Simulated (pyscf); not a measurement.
Optimised with ωB97X-D3(BJ)/def2-SVP in PySCF.

Task: For HO–Si(OH)(OH)–O–CH(F)–F → O=C(F)–F + HO–SiH(OH)–OH, an elimination (singlet surface; C–H, O–Si broken, H–Si formed), PBE/def2-TZVP gives ΔE‡ = 237.5 kJ/mol and ΔE = +152.8 kJ/mol (zero: the reactant's lowest minimum found). In which direction and how far do r²SCAN/def2-TZVP, M06-2X/def2-TZVP, ωB97M-D3(BJ)/def2-TZVP move these?

Result: r²SCAN: ΔE‡ = 258.0 kJ/mol, ΔE = +179.9 kJ/mol; M06-2X: ΔE‡ = 299.6 kJ/mol, ΔE = +201.4 kJ/mol; ωB97M-D3(BJ): ΔE‡ = 278.3 kJ/mol, ΔE = +178.7 kJ/mol. PBE's barrier lies under all of them, by 20.5 to 62.0 kJ/mol. Its reaction energy lies under all of them, by 25.9 to 48.6 kJ/mol. Much of the shift in the barrier follows the reaction energy. On the product side the descent ends in a complex (not fully relaxed), 25.4 kJ/mol under the separated species and 124.2 kJ/mol under the saddle at ωB97X-D3(BJ)/def2-TZVP. This is the saddle that the search found; another between the same sides may lie lower.
